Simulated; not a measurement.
Job for the program: R-BHLYP/def2-TZVPPD on CH5N (SMILES CN). Files ending in .json are basis or fitting sets from the Basis Set Exchange.

Input:
```yaml
crystal:
  periodic: [false, false, false]
  atoms:
    - {symbol: C, position_ang: [0.47781076, 0.06920795, 3.80522916]}
    - {symbol: N, position_ang: [-0.90559120, -0.33814069, 3.56260675]}
    - {symbol: H, position_ang: [0.64764441, 1.04815618, 3.35455613]}
    - {symbol: H, position_ang: [1.15043878, -0.63287892, 3.31035496]}
    - {symbol: H, position_ang: [0.76661628, 0.12775940, 4.86320861]}
    - {symbol: H, position_ang: [-1.55356649, 0.30710517, 3.99773910]}
    - {symbol: H, position_ang: [-1.08717260, -1.25281805, 3.95748748]}
basis:
  gaussian:
    orbitals: def2-TZVPPD.json
hamiltonian:
  xc: {name: BHLYP}
scf: {lower_state_search: off}
```

Program output:

```
WARN dft: RAYON_NUM_THREADS=2 ignored (pool sized by the plan → 2); use --threads N
Functional definition: BHLYP
these checks for a lower state are left out or cut short: stability, starts, cluster_reference, orbital_swaps, neighbouring_geometries, increment
integrals: 0.04 GiB planned
717 factors; their error is unknown
mean field: 0.53 GiB planned
mean field evaluation 1: about -2603.3659 eV, gradient 4.7e1 eV
mean field evaluation 2: about -2603.1303 eV, gradient 4.7e1 eV
mean field evaluation 4: about -2607.8442 eV, gradient 1.5e0 eV
mean field evaluation 8: about -2607.8486 eV, gradient 2.7e-2 eV
mean field evaluation 16: about -2607.8516 eV, gradient 7.2e-6 eV
mean field -2607.85163350 eV, -95.8367798659 hartree, gradient 7.2e-6 eV, S^2 0.000000; 0 other end points of the search recorded, 0 dependent functions left out
reference -2607.85177642 eV, -95.8367851179 hartree; 9, 9 occupied and 150, 150 virtual orbitals, 717 factors
Total energy: -2607.85177642 eV, -95.8367851179 hartree
Checks for a lower state left out: stability, starts, cluster_reference, orbital_swaps, neighbouring_geometries, increment
```

The run converged.

Cost: about 1.2 core-seconds (a rough figure).
